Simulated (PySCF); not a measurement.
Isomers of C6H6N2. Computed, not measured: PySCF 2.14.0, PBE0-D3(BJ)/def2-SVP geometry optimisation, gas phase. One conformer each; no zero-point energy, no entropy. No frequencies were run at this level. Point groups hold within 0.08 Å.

**Question.** Rank from lowest to highest electronic energy at this level (kcal/mol).
A. `[CH2:1]=[N:2][c:3]1[cH:4][cH:5][cH:6][cH:7][n:8]1` with C1–N2–C3–C4 -168°
B. `c1[nH]c2cc[nH]c2c1`
C. `[CH2:1]=[CH:2]/[CH:3]=[N:4]\[C:5](=[CH2:6])[C:7]#[N:8]` with C1–C2–C3–N4 -179°, C3–N4–C5–C6 153°
D. `[N:1]#[C:2][CH2:3]/[CH:4]=[CH:5]/[CH2:6][C:7]#[N:8]` with C2–C3–C4–C5 -119°, C4–C5–C6–C7 120°
E. `[CH:1]#[C:2][C@:3]([CH3:4])([C:5]#[N:6])[N:7]=[CH2:8]` with C2–C3–N7–C8 119°

**Answer.** B (0.0), A (10.2), D (38.8), C (56.1), E (84.7).

As drawn, the lowest has an aromatic ring and an N–H bond, which the highest lacks; the highest has a C≡N group, a C≡C bond and a C=N bond, which the lowest lacks.

```
            SMILES      E (Eh)  E rel (kcal/mol)  dipole (D)  point group        A, B, C (MHz)
c1cc2[nH]ccc2[nH]1  -341.10603               0.0        0.00          C2h     5253, 2187, 1544
       C=Nc1ccccn1  -341.08980              10.2        1.50           C1     5418, 1719, 1308
     N#CC/C=C/CC#N  -341.04415              38.8        0.00           Ci  10344, 681.5, 657.0
  C=C/C=N\C(=C)C#N  -341.01670              56.1        2.67           C1     3481, 1485, 1082
C#C[C@](C)(C#N)N=C  -340.97105              84.7        2.10           C1     2459, 1881, 1597
```

**Question.** How do the relative energies change in single points at PBE0/def2-SVPD (no added dispersion term) on the same geometries?

**Answer.** 
```json
{"SMILES": "c1cc2[nH]ccc2[nH]1", "PBE0-D3(BJ)/def2-SVP (kcal/mol)": "0.0", "PBE0/def2-SVPD (kcal/mol)": "0.0", "shift": "0.0"}
{"SMILES": "C=Nc1ccccn1", "PBE0-D3(BJ)/def2-SVP (kcal/mol)": "10.2", "PBE0/def2-SVPD (kcal/mol)": "11.1", "shift": "+0.9"}
{"SMILES": "N#CC/C=C/CC#N", "PBE0-D3(BJ)/def2-SVP (kcal/mol)": "38.8", "PBE0/def2-SVPD (kcal/mol)": "39.2", "shift": "+0.4"}
{"SMILES": "C=C/C=N\\C(=C)C#N", "PBE0-D3(BJ)/def2-SVP (kcal/mol)": "56.1", "PBE0/def2-SVPD (kcal/mol)": "56.4", "shift": "+0.3"}
{"SMILES": "C#C[C@](C)(C#N)N=C", "PBE0-D3(BJ)/def2-SVP (kcal/mol)": "84.7", "PBE0/def2-SVPD (kcal/mol)": "84.9", "shift": "+0.2"}
```

Each column counts from its own lowest isomer. The order is unchanged; the largest shift is 0.9 kcal/mol.

**Question.** As an exercise, what shares would exp(−E/RT) give at 2000 K from these electronic energies alone (no entropy, no degeneracies)?

**Answer.** RT = 3.974 kcal/mol: c1cc2[nH]ccc2[nH]1 92.8 %, C=Nc1ccccn1 7.2 %, N#CC/C=C/CC#N under 0.1 %, C=C/C=N\C(=C)C#N under 0.1 %, C#C[C@](C)(C#N)N=C under 0.1 %.

Wall times with 14 atoms in the input: PBE0-D3(BJ)/def2-SVP geometry optimisation (5 runs), 30 s to 1.8 min each; TDDFT PBE0/def2-SVPD (5 runs), 35 s to 7.6 min each. They ran on one thread (processor not recorded). The times give a sense of scale, and aren't a controlled comparison.
